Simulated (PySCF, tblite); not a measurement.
# C2H4Si: metal-cation adducts, part 2 of 3

tblite 0.8.0 and PySCF 2.14.0. Atoms count from 0. The steps go on from the part before.

### 13 Optimising the geometry with GFN2-xTB

This step treats C₂H₄GaSi+, `C#C[SiH3].[Ga+]`.

Job settings and geometry (Å):

```
{"job": {"kind": "relax", "xc": "GFN2-xTB", "basis": "xTB"}, "charge": 1, "multiplicity": 1}
C      1.981000    -0.110500    -0.088300
C      0.745600    -0.031500     0.020300
Si    -1.047500     0.051700     0.235800
H      3.030800    -0.146300    -0.215100
H     -1.671700     0.576300    -1.016900
H     -1.621000    -1.300800     0.512100
H     -1.398000     0.983900     1.348600
Ga     2.217800     1.861900    -0.628200
```

Output:

```text
step      E/eV     max force
  0    -238.03390    3.798
  1    -238.10229    8.731
  2    -238.54645    1.995
  3    -238.69228    1.424
  4    -238.85658    1.268
  5    -238.95115    0.862
  6    -238.99953    0.642
  7    -239.02032    0.411
  8    -239.03346    0.362
  9    -239.04266    0.297
 10    -239.05237    0.277
 11    -239.05615    0.143
 12    -239.05860    0.150
 13    -239.06050    0.108
 14    -239.06156    0.078
 15    -239.06211    0.062
 16    -239.06245    0.065
 17    -239.06290    0.069
 18    -239.06361    0.085
 19    -239.06436    0.085
 20    -239.06478    0.051
 21    -239.06496    0.037
 22    -239.06516    0.044
 23    -239.06555    0.082
 24    -239.06626    0.115
 25    -239.06718    0.112
 26    -239.06790    0.065
 27    -239.06827    0.054
 28    -239.06854    0.056
 29    -239.06899    0.077
 30    -239.06979    0.110
 31    -239.07085    0.105
 32    -239.07151    0.062
 33    -239.07173    0.056
 34    -239.07193    0.045
 35    -239.07224    0.081
 36    -239.07302    0.139
 37    -239.07483    0.401
 38    -239.07951    0.470
 39    -239.08300    0.337
 40    -239.08984    0.816
 41    -239.09210    0.287
 42    -239.09307    0.113
 43    -239.09471    0.150
 44    -239.09671    0.251
 45    -239.09931    0.265
 46    -239.10167    0.143
 47    -239.10279    0.159
 48    -239.10312    0.175
 49    -239.10347    0.190
 50    -239.10416    0.102
 51    -239.10442    0.033
 52    -239.10450    0.018
 53    -239.10452    0.013
 54    -239.10453    0.016
 55    -239.10456    0.027
 56    -239.10458    0.033
 57    -239.10460    0.026
 58    -239.10461    0.012
 59    -239.10462    0.005
 60    -239.09886    0.366
 61    -239.10290    0.248
 62    -239.10698    0.241
 63    -239.10678    0.399
 64    -239.10762    0.071
 65    -239.10775    0.038
 66    -239.10783    0.024
 67    -239.10785    0.015
 68    -239.10788    0.019
 69    -239.10792    0.029
 70    -239.10797    0.033
 71    -239.10802    0.029
 72    -239.10806    0.012
 73    -239.10807    0.012
 74    -239.10809    0.018
 75    -239.10813    0.036
 76    -239.10823    0.064
 77    -239.10846    0.101
 78    -239.10889    0.131
 79    -239.10945    0.119
 80    -239.10992    0.058
 81    -239.11014    0.043
 82    -239.11028    0.045
 83    -239.11064    0.094
 84    -239.11122    0.130
 85    -239.11201    0.127
 86    -239.11274    0.088
 87    -239.11322    0.048
 88    -239.11347    0.077
 89    -239.11382    0.135
 90    -239.11446    0.120
 91    -239.11641    0.054
 92    -239.11682    0.110
 93    -239.11732    0.068
 94    -239.11787    0.053
 95    -239.11863    0.093
 96    -239.11939    0.121
 97    -239.12060    0.126
 98    -239.12204    0.133
 99    -239.12368    0.120
100    -239.12517    0.114
101    -239.12617    0.078
102    -239.12649    0.084
103    -239.12609    0.068
104    -239.12684    0.048
105    -239.12694    0.043
106    -239.12757    0.021
107    -239.12763    0.016
108    -239.12766    0.016
109    -239.12768    0.018
110    -239.12775    0.022
111    -239.12784    0.025
112    -239.12792    0.019
113    -239.12795    0.011
114    -239.12797    0.011
115    -239.12798    0.012
116    -239.12800    0.014
117    -239.12804    0.015
118    -239.12807    0.012
119    -239.12808    0.012
120    -239.12809    0.012
121    -239.12810    0.013
122    -239.12812    0.017
123    -239.12816    0.021
124    -239.12819    0.017
125    -239.12820    0.009
```

Step by step: (not every step is listed)

```tsv
step	energy from step 0 (eV)	largest force (eV/Å)
0	0.0000	3.7976
1	-0.0684	8.7309
2	-0.5126	1.9955
3	-0.6584	1.4238
4	-0.8227	1.2680
5	-0.9173	0.8616
6	-0.9656	0.6416
7	-0.9864	0.4114
8	-0.9996	0.3616
19	-1.0305	0.0854
30	-1.0359	0.1100
41	-1.0582	0.2865
52	-1.0706	0.0181
63	-1.0729	0.3994
74	-1.0742	0.0185
85	-1.0781	0.1265
96	-1.0855	0.1207
107	-1.0937	0.0164
118	-1.0942	0.0124
120	-1.0942	0.0119
121	-1.0942	0.0132
122	-1.0942	0.0165
123	-1.0943	0.0213
124	-1.0943	0.0172
125	-1.0943	0.0091
```

Close pairs (by a distance rule), those that changed most:

```tsv
bond	before (Å)	after (Å)	change (Å)
C0–Ga7	2.059	2.855	+0.797
C1–Si2	1.808	1.886	+0.078
Si2–H5	1.495	1.458	-0.037
Si2–H6	1.493	1.458	-0.035
C0–C1	1.243	1.213	-0.030
Si2–H4	1.495	1.505	+0.010
C0–H3	1.058	1.061	+0.003
```

The next job starts from the end point, and lists it.

### 14 Infrared spectrum with GFN2-xTB

Job settings and geometry (Å):

```
{"job": {"kind": "ir", "xc": "GFN2-xTB", "basis": "xTB"}, "charge": 1, "multiplicity": 1}
C      2.037223    -0.246903     0.127121
C      0.834684    -0.098549     0.187170
Si    -1.037468     0.097152     0.310818
H      3.066393    -0.501616     0.169166
H     -1.212366     1.302545    -0.572617
H     -1.634025    -1.108804    -0.251011
H     -1.339858     0.375762     1.710097
Ga     1.487416     2.054720    -1.470848
```

Output:

```text
mode    cm-1     km/mol
  1      59.6      0.96
  2      80.3      0.17
  3     144.8     10.32
  4     164.8     19.12
  5     199.2      4.23
  6     503.3     53.95
  7     552.4    147.86
  8     587.1     23.74
  9     675.0     42.50
 10     688.2     79.36
 11     725.1    228.31
 12     734.6    197.45
 13     777.6    306.91
 14    1909.5    397.29
 15    2130.1     36.62
 16    2321.5    101.74
 17    2328.6    220.55
 18    3248.6     28.73
ZPE 106.648  H(298)-E 128.450  G(298)-E 22.068 kJ/mol  S 356.81 J/(mol K)
```

The strongest bands and the atoms that carry them (share of the mass-weighted mode):

```tsv
cm⁻¹	km/mol	atoms
552	147.9	H4 35 %, H6 21 %, H5 19 %, C1 14 %
688	79.4	H3 83 %, C0 14 %
725	228.3	H6 47 %, H5 46 %
735	197.4	H4 62 %, H5 17 %, H6 16 %
778	306.9	H4 50 %, H6 21 %, H5 21 %
1910	397.3	H4 97 %
2322	101.7	H6 72 %, H5 26 %
2329	220.6	H5 70 %, H6 25 %
```

### 15 Relaxing the molecule at PBE0-D3(BJ)/def2-SVP

This step treats C2H4GaSi+, `C#C[SiH3].[Ga+]`.

Settings changed since step 14:

```diff
@@ -1,2 +1,2 @@
-{"job": {"kind": "ir", "xc": "GFN2-xTB", "basis": "xTB"}, "charge": 1, "multiplicity": 1}
+{"job": {"xc": "PBE0", "basis": "def2-SVP", "d3": "d3bj", "grid": 1, "kind": "geom"}, "charge": 1, "multiplicity": 1}
 C      2.037223    -0.246903     0.127121
```

Output:

```text
step   0  E = -2291.78191562  max force = 0.028844
step   1  E = -2291.78505945  max force = 0.003264
step   2  E = -2291.78548011  max force = 0.001840
step   3  E = -2291.78567025  max force = 0.001303
step   4  E = -2291.78571776  max force = 0.000431
step   5  E = -2291.78572702  max force = 0.000285
optimisation converged
```

It took 22 s on 1 thread of Arm Neoverse V1, shared host.

The steps of the relaxation:

```tsv
step	energy from step 0 (eV)	largest force component (eV/Å)
0	0.0000	1.4832
1	-0.0855	0.1678
2	-0.0970	0.0946
3	-0.1022	0.0670
4	-0.1035	0.0222
5	-0.1037	0.0147
```

Distances of close pairs at the start and the end, largest changes first:

```tsv
bond	before (Å)	after (Å)	change (Å)
C1–Si2	1.886	1.861	-0.026
Si2–H5	1.458	1.481	+0.023
Si2–H6	1.458	1.481	+0.023
C0–H3	1.061	1.082	+0.021
Si2–H4	1.505	1.518	+0.014
C0–C1	1.213	1.225	+0.011
```

The end geometry stands in the next job.

```tsv
at the end point	value
point group (found at 0.08 Å tolerance)	Cs
rotational constants (GHz, main isotopes)	5.373, 2.017, 1.494
```

### 16 Harmonic vibrations (C2H4GaSi+): PBE0-D3(BJ)/def2-SVP

Job settings and geometry (Å):

```
{"job": {"xc": "PBE0", "basis": "def2-SVP", "d3": "d3bj", "grid": 2, "kind": "hessian"}, "charge": 1, "multiplicity": 1}
C      2.108238    -0.258183     0.125423
C      0.896081    -0.091000     0.175096
Si    -0.951280     0.079265     0.317023
H      3.176148    -0.428841     0.099025
H     -1.168535     1.303268    -0.554975
H     -1.608761    -1.097612    -0.296679
H     -1.315901     0.392571     1.718108
Ga     1.066690     1.975240    -1.372901
```

Output:

```text
coarse grid: 34080 points
cycle   1  E = -2291.7451553426  dE = -2.180e-01  |g| = 4.368e-01  |ddm| = 2.756e+00
cycle   2  E = -2291.7440651057  dE =  1.090e-03  |g| = 5.048e-01  |ddm| = 1.143e+00
cycle   3  E = -2291.7851478779  dE = -4.108e-02  |g| = 4.340e-02  |ddm| = 3.934e-01
cycle   4  E = -2291.7852303826  dE = -8.250e-05  |g| = 4.313e-02  |ddm| = 7.731e-02
cycle   5  E = -2291.7857059088  dE = -4.755e-04  |g| = 8.306e-03  |ddm| = 3.819e-02
cycle   6  E = -2291.7857257809  dE = -1.987e-05  |g| = 1.937e-03  |ddm| = 1.024e-02
cycle   7  E = -2291.7857269718  dE = -1.191e-06  |g| = 4.738e-04  |ddm| = 2.680e-03
final grid: 69120 points
cycle   8  E = -2291.7857257563  dE =  1.058e-08  |g| = 5.555e-04  |ddm| = 1.022e-03
cycle   9  E = -2291.7857256926  dE =  6.367e-08  |g| = 7.535e-04  |ddm| = 9.964e-04
cycle  10  E = -2291.7857258041  dE = -1.115e-07  |g| = 2.039e-04  |ddm| = 6.637e-04
cycle  11  E = -2291.7857258146  dE = -1.053e-08  |g| = 7.399e-06  |ddm| = 1.563e-04
cycle  12  E = -2291.7857258147  dE = -1.728e-11  |g| = 6.752e-07  |ddm| = 1.137e-05
converged SCF energy = -2291.7857258147

mode    cm-1
  1     101.4
  2     141.7
  3     152.2
  4     203.2
  5     237.6
  6     596.6
  7     651.6
  8     674.2
  9     765.1
 10     803.1
 11     896.7
 12     908.5
 13     937.6
 14    2085.6
 15    2123.2
 16    2295.4
 17    2321.5
 18    3420.9
ZPE 115.537  H(298)-E 135.507  G(298)-E 32.949 kJ/mol  S 343.98 J/(mol K)
```

Run time: 1.7 min. Hardware: 1 thread of Arm Neoverse V1, shared host; peak memory 1.5 GiB.

Zero-point energy 115.54 kJ/mol (xTB gave 106.65).

### 17 Single point (C2H4GaSi+): wB97X-D3(BJ)/def2-TZVP

Geometry: PBE0-D3(BJ)/def2-SVP.

Settings changed since step 16:

```diff
@@ -1,2 +1,2 @@
-{"job": {"xc": "PBE0", "basis": "def2-SVP", "d3": "d3bj", "grid": 2, "kind": "hessian"}, "charge": 1, "multiplicity": 1}
+{"job": {"kind": "sp", "xc": "wB97X", "basis": "def2-TZVP", "d3": "d3bj", "grid": 2}, "charge": 1, "multiplicity": 1}
 C      2.108238    -0.258183     0.125423
```

Output:

```text
coarse grid: 34080 points
cycle   1  E = -2292.6559799144  dE = -2.129e-01  |g| = 6.419e-01  |ddm| = 2.240e+00
cycle   2  E = -2292.6807873502  dE = -2.481e-02  |g| = 6.709e-01  |ddm| = 9.400e-01
cycle   3  E = -2292.7139569698  dE = -3.317e-02  |g| = 3.908e-02  |ddm| = 3.579e-01
cycle   4  E = -2292.7144639788  dE = -5.070e-04  |g| = 1.532e-02  |ddm| = 1.337e-01
cycle   5  E = -2292.7145296355  dE = -6.566e-05  |g| = 4.024e-03  |ddm| = 3.121e-02
cycle   6  E = -2292.7145339529  dE = -4.317e-06  |g| = 1.409e-03  |ddm| = 7.373e-03
final grid: 69120 points
cycle   7  E = -2292.7145359005  dE = -2.473e-07  |g| = 1.472e-03  |ddm| = 2.193e-03
cycle   8  E = -2292.7145356691  dE =  2.314e-07  |g| = 1.846e-03  |ddm| = 1.737e-03
cycle   9  E = -2292.7145364513  dE = -7.822e-07  |g| = 1.378e-04  |ddm| = 9.819e-04
cycle  10  E = -2292.7145364609  dE = -9.634e-09  |g| = 5.827e-05  |ddm| = 1.393e-04
converged SCF energy = -2292.7145364609
```

It took 7.6 s on 1 thread of Arm Neoverse V1, shared host; peak memory 0.7 GiB.

### 18 Single point (Ga+): wB97X-D3(BJ)/def2-TZVP

Geometry: atom.

Job settings and geometry (Å):

```
{"job": {"kind": "sp", "xc": "wB97X", "basis": "def2-TZVP", "d3": "d3bj", "grid": 2}, "charge": 1, "multiplicity": 1}
Ga     0.000000     0.000000     0.000000
```

Output:

```text
coarse grid: 7416 points
cycle   1  E = -1924.5012620522  dE = -3.627e-01  |g| = 5.908e-01  |ddm| = 5.906e-01
cycle   2  E = -1924.5050399864  dE = -3.778e-03  |g| = 6.676e-01  |ddm| = 7.542e-01
cycle   3  E = -1924.5351962299  dE = -3.016e-02  |g| = 2.541e-02  |ddm| = 2.317e-01
cycle   4  E = -1924.5353574479  dE = -1.612e-04  |g| = 5.337e-03  |ddm| = 7.023e-02
cycle   5  E = -1924.5353635992  dE = -6.151e-06  |g| = 2.123e-04  |ddm| = 1.671e-02
final grid: 13296 points
cycle   6  E = -1924.5353591423  dE = -1.836e-08  |g| = 7.789e-05  |ddm| = 7.063e-04
cycle   7  E = -1924.5353591434  dE = -1.041e-09  |g| = 8.422e-05  |ddm| = 1.702e-04
converged SCF energy = -1924.5353591434
```

Wall time 0.28 s (1 thread of Arm Neoverse V1, shared host).

### 19 Geometry optimisation with GFN2-xTB

This step treats C2H4LiSi+, `C#C[SiH3].[Li+]`.

Job settings and geometry (Å):

```
{"job": {"kind": "relax", "xc": "GFN2-xTB", "basis": "xTB"}, "charge": 1, "multiplicity": 1}
C      1.981000    -0.110500    -0.088300
C      0.745600    -0.031500     0.020300
Si    -1.047500     0.051700     0.235800
H      3.030800    -0.146300    -0.215100
H     -1.671700     0.576300    -1.016900
H     -1.621000    -1.300800     0.512100
H     -1.398000     0.983900     1.348600
Li     2.225300     1.922100    -0.645200
```

Output:

```text
step      E/eV     max force
  0    -213.28017    4.720
  1    -213.04488   11.590
  2    -213.48149    0.672
  3    -213.49867    0.506
  4    -213.52803    0.517
  5    -213.54105    0.574
  6    -213.56277    0.599
  7    -213.57745    0.420
  8    -213.58937    0.287
  9    -213.59482    0.288
 10    -213.60238    0.224
 11    -213.60741    0.208
 12    -213.61042    0.145
 13    -213.61321    0.203
 14    -213.61756    0.232
 15    -213.62199    0.206
 16    -213.62531    0.166
 17    -213.62759    0.157
 18    -213.62962    0.155
 19    -213.63301    0.174
 20    -213.63758    0.189
 21    -213.64121    0.154
 22    -213.64305    0.128
 23    -213.64403    0.073
 24    -213.64466    0.067
 25    -213.64525    0.074
 26    -213.64595    0.099
 27    -213.64664    0.134
 28    -213.64712    0.069
 29    -213.64734    0.059
 30    -213.64741    0.023
 31    -213.64743    0.020
 32    -213.64745    0.022
 33    -213.64748    0.032
 34    -213.64751    0.036
 35    -213.64755    0.028
 36    -213.64757    0.011
 37    -213.64758    0.014
 38    -213.64760    0.020
 39    -213.64763    0.036
 40    -213.64770    0.053
 41    -213.64780    0.061
 42    -213.64791    0.045
 43    -213.64795    0.016
 44    -213.64796    0.006
```

Relaxation path: (not every step is listed) (the energy doesn't fall at every step)

```tsv
step	energy from step 0 (eV)	largest force (eV/Å)
0	0.0000	4.7196
1	0.2353	11.5899
2	-0.2013	0.6718
3	-0.2185	0.5056
4	-0.2479	0.5167
5	-0.2609	0.5737
6	-0.2826	0.5989
7	-0.2973	0.4201
8	-0.3092	0.2872
11	-0.3272	0.2082
14	-0.3374	0.2319
17	-0.3474	0.1566
20	-0.3574	0.1894
23	-0.3639	0.0729
26	-0.3658	0.0994
29	-0.3672	0.0594
32	-0.3673	0.0222
35	-0.3674	0.0275
38	-0.3674	0.0197
39	-0.3675	0.0357
40	-0.3675	0.0528
41	-0.3676	0.0609
42	-0.3677	0.0448
43	-0.3678	0.0164
44	-0.3678	0.0060
```

Close pairs (by a distance rule), those that changed most:

```tsv
bond	before (Å)	after (Å)	change (Å)
C1–Li7	2.539	2.273	-0.267
C1–Si2	1.808	1.913	+0.105
C0–Li7	2.122	2.187	+0.065
Si2–H5	1.495	1.456	-0.039
Si2–H6	1.493	1.463	-0.030
Si2–H4	1.495	1.465	-0.030
C0–C1	1.243	1.215	-0.027
C0–H3	1.058	1.067	+0.009
```

The final coordinates are the input of the step that follows.

### 20 Infrared spectrum with GFN2-xTB

Job settings and geometry (Å):

```
{"job": {"kind": "ir", "xc": "GFN2-xTB", "basis": "xTB"}, "charge": 1, "multiplicity": 1}
C      1.972306    -0.090306    -0.098691
C      0.792909     0.195009    -0.030727
Si    -1.099908     0.094763     0.224577
H      2.940113    -0.539848    -0.098588
H     -1.658061     0.593366    -1.034962
H     -1.332488    -1.318980     0.484548
H     -1.359469     0.985448     1.356415
Li     1.988987     2.025504    -0.651171
```

Output:

```text
mode    cm-1     km/mol
  1     -39.5     10.73
  2     106.2     49.32
  3     199.0     14.04
  4     202.6     10.74
  5     347.8     97.64
  6     505.6     69.40
  7     533.4     62.85
  8     547.4     60.84
  9     651.9     91.48
 10     676.3    106.97
 11     731.4    159.69
 12     736.8    221.50
 13     758.3    323.50
 14    2095.8     23.70
 15    2252.7    241.70
 16    2269.3    184.36
 17    2339.9    173.29
 18    3157.6     16.90
ZPE 108.570  H(298)-E 129.572  G(298)-E 31.215 kJ/mol  S 329.89 J/(mol K)
```

Which atoms move in the most intense modes:

```tsv
cm⁻¹	km/mol	atoms
348	97.6	Li7 78 %, C0 15 %
676	107.0	H3 81 %, C0 15 %
731	159.7	H5 59 %, H4 23 %, H6 13 %
737	221.5	H6 45 %, H4 35 %, H5 14 %
758	323.5	H4 38 %, H6 37 %, H5 18 %
2253	241.7	H4 95 %
2269	184.4	H6 95 %
2340	173.3	H5 97 %
```

### 21 Relaxing the molecule at PBE0-D3(BJ)/def2-SVP

This step treats C₂H₄LiSi+, `C#C[SiH3].[Li+]`.

Settings changed since step 20:

```diff
@@ -1,2 +1,2 @@
-{"job": {"kind": "ir", "xc": "GFN2-xTB", "basis": "xTB"}, "charge": 1, "multiplicity": 1}
+{"job": {"xc": "PBE0", "basis": "def2-SVP", "d3": "d3bj", "grid": 1, "kind": "geom"}, "charge": 1, "multiplicity": 1}
 C      1.972306    -0.090306    -0.098691
```

Output:

```text
step   0  E = -374.95865945  max force = 0.022328
step   1  E = -374.96178710  max force = 0.003652
step   2  E = -374.96204806  max force = 0.002559
step   3  E = -374.96211931  max force = 0.000495
step   4  E = -374.96217601  max force = 0.000829
step   5  E = -374.96218534  max force = 0.000353
optimisation converged
```

Wall time 9.4 s (1 thread of Arm Neoverse V1, shared host).

Step by step:

```tsv
step	energy from step 0 (eV)	largest force component (eV/Å)
0	0.0000	1.1482
1	-0.0851	0.1878
2	-0.0922	0.1316
3	-0.0941	0.0255
4	-0.0957	0.0426
5	-0.0959	0.0182
```

Distances of close pairs at the start and the end, largest changes first:

```tsv
bond	before (Å)	after (Å)	change (Å)
C0–Li7	2.187	2.300	+0.114
C1–Li7	2.273	2.213	-0.060
C1–Si2	1.913	1.884	-0.028
Si2–H5	1.456	1.482	+0.026
Si2–H4	1.465	1.489	+0.024
Si2–H6	1.463	1.486	+0.022
C0–H3	1.067	1.083	+0.016
C0–C1	1.215	1.224	+0.009
```

The end geometry stands in the next job.

```tsv
at the end point	value
point group (found at 0.08 Å tolerance)	C1
rotational constants (GHz, main isotopes)	15.674, 4.010, 3.320
```

### 22 Harmonic vibrations (C2H4LiSi+): PBE0-D3(BJ)/def2-SVP

Job settings and geometry (Å):

```
{"job": {"xc": "PBE0", "basis": "def2-SVP", "d3": "d3bj", "grid": 2, "kind": "hessian"}, "charge": 1, "multiplicity": 1}
C      2.026468    -0.207377    -0.081424
C      0.835172     0.057532     0.011499
Si    -1.028555     0.148107     0.275211
H      3.065742    -0.506413    -0.135454
H     -1.588958     0.715815    -0.981870
H     -1.460770    -1.246404     0.531951
H     -1.246236     1.072872     1.417278
Li     1.640831     1.913066    -0.885488
```

Output:

```text
coarse grid: 7352 points
cycle   1  E = -374.8975235158  dE =  2.826e-01  |g| = 2.596e-01  |ddm| = 2.774e+00
cycle   2  E = -374.8997693675  dE = -2.246e-03  |g| = 2.476e-01  |ddm| = 6.140e-01
cycle   3  E = -374.9138257085  dE = -1.406e-02  |g| = 1.089e-01  |ddm| = 2.881e-01
cycle   4  E = -374.9167717658  dE = -2.946e-03  |g| = 2.485e-02  |ddm| = 9.976e-02
cycle   5  E = -374.9169505910  dE = -1.788e-04  |g| = 3.837e-03  |ddm| = 2.743e-02
cycle   6  E = -374.9169557757  dE = -5.185e-06  |g| = 4.409e-04  |ddm| = 5.155e-03
final grid: 66680 points
cycle   7  E = -374.9621815177  dE = -2.064e-05  |g| = 2.426e-03  |ddm| = 1.854e-02
cycle   8  E = -374.9621796986  dE =  1.819e-06  |g| = 3.651e-03  |ddm| = 6.032e-03
cycle   9  E = -374.9621831498  dE = -3.451e-06  |g| = 1.011e-03  |ddm| = 3.468e-03
cycle  10  E = -374.9621834225  dE = -2.727e-07  |g| = 1.065e-04  |ddm| = 8.973e-04
cycle  11  E = -374.9621834262  dE = -3.711e-09  |g| = 2.450e-05  |ddm| = 1.705e-04
cycle  12  E = -374.9621834265  dE = -2.336e-10  |g| = 3.086e-06  |ddm| = 4.307e-05
cycle  13  E = -374.9621834265  dE = -5.798e-12  |g| = 6.185e-07  |ddm| = 6.579e-06
converged SCF energy = -374.9621834265

mode    cm-1
  1     -67.8
  2     132.0
  3     239.7
  4     253.0
  5     383.3
  6     577.9
  7     656.6
  8     682.3
  9     738.7
 10     793.2
 11     900.3
 12     910.8
 13     932.4
 14    2117.5
 15    2262.3
 16    2283.4
 17    2307.4
 18    3406.9
ZPE 117.506  H(298)-E 136.715  G(298)-E 41.823 kJ/mol  S 318.27 J/(mol K)
```

It took 47 s on 1 thread of Arm Neoverse V1, shared host; peak memory 1.2 GiB.

Zero-point energy 117.51 kJ/mol (xTB gave 108.57). The log holds an imaginary mode, so this geometry is no minimum and the value is not that of one.

(Part 2 of 3 ends here.)
